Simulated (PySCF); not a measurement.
Substituent chemical shifts

Parent skeleton `[CH2:1]=[CH2:2]`; one hydrogen on atom 1 is replaced by X. Hydrogens on one atom are averaged.

- GFN2-xTB structure
- shieldings: GIAO PBE0/pcSseg-1
- run in PySCF 2.14
- one computed conformer, relativity neglected, no solvent model

Referencing at the same level of theory: TMS for ¹³C (186.93 ppm) and ¹H (31.72 ppm).

Parent (X = H): C1 130.9, C2 130.9, H(C1) 5.79, H(C2) 5.79 ppm. Effects are Δδ = δ(X) − δ(H), positive for deshielding.

**Question.** Order these by the shift of C1, most shielded first.
A. X = SO2CF3
B. X = OCHF2
C. X = CHF2
D. X = CH2CF3
E. X = CF=CF2
F. X = OCOCH3

**Answer.** E (-1.2 ppm), D (+6.2 ppm), C (+9.8 ppm), A (+12.6 ppm), F (+18.4 ppm), B (+23.2 ppm).

**Question.** Order these by the shift of H(C2), most shielded first.
A. X = OCHO
B. X = OCOCH3
C. X = CHF2
D. X = SO2CF3
E. X = C2H5
F. X = CH2CF3

**Answer.** B (-0.84 ppm), A (-0.63 ppm), E (-0.50 ppm), F (-0.13 ppm), C (+0.19 ppm), D (+1.17 ppm).

**Question.** Order these by the shift of C2, most shielded first.
A. X = OCHF2
B. X = OCOCH3
C. X = cBu
D. X = SO2CF3
E. X = CHF2
F. X = OCHO

**Answer.** A (-33.9 ppm), B (-29.8 ppm), F (-26.6 ppm), C (-13.1 ppm), E (-3.9 ppm), D (+14.6 ppm).

Timing: 9 timed runs behind this (PBE0/pcSseg-1 NMR shielding; inputs of 6 to 16 atoms) took 1.9 to 25 s of wall time each (median 9.2 s), on one thread (processor not recorded).
